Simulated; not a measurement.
`NC(=O)S` + `C#C` → `C#CC(=O)S` + NH₃  (formal exchange of groups at a C–N bond)

Computed with an electronic-structure code on PBE0-D4/def2-TZVP structures; ΔE is electronic, products minus reactants. CCSD(T)/CBS adds triple-zeta CCSD(T) − MP2 to the extrapolated MP2 energy (def2 sets, frozen cores). This one scheme is used for every species. Each species was taken in one conformer, which may not be the lowest.

```
    species  CCSD/CBS(def2) energy (Eh)
  `NC(=O)S`                  -567.47771
      `C#C`                   -77.21107
`C#CC(=O)S`                  -588.17574
        NH₃                   -56.50119
```

Problem. Work out ΔE.

Solution. ΔE = (-588.17574) + (-56.50119) − (-567.47771) − (-77.21107) = 0.01185 Eh = +0.32 eV. CCSD(T)/CBS gives +0.28 eV.

Problem. What do rigid-rotor, harmonic-oscillator terms from PBE0-D4/def2-TZVP frequencies (298.15 K, 1 bar) make of the CCSD(T)/CBS value? (Best estimate.)

Solution. The program gave: ΔZPE = -0.01 eV, ΔH = +0.28 eV, ΔS = 6 J/(mol·K), ΔG = +0.26 eV.

Largest T1 diagnostic among the species: 0.017.

In def2-TZVPP, CCSD(T) changes the Hartree–Fock value by −0.23 eV (the triples alone add −0.04 eV) and MP2 changes it by −0.27 eV. From BLYP to BHLYP (50 % exact exchange), in def2-TZVPP and without D4, ΔE moves by +0.16 eV.

Wall-clock times of runs on species here (4 to 7 atoms): PBE0-D4/def2-TZVPP single point (4 runs), 0.4 to 3.1 s each; PBE0-D4/def2-TZVP vibrational analysis (4 runs), 6 s to 1.8 min each. They ran on 2 threads of various AMD EPYC and Arm Neoverse processors (where recorded). Some hosts were shared, and the program was a development build.
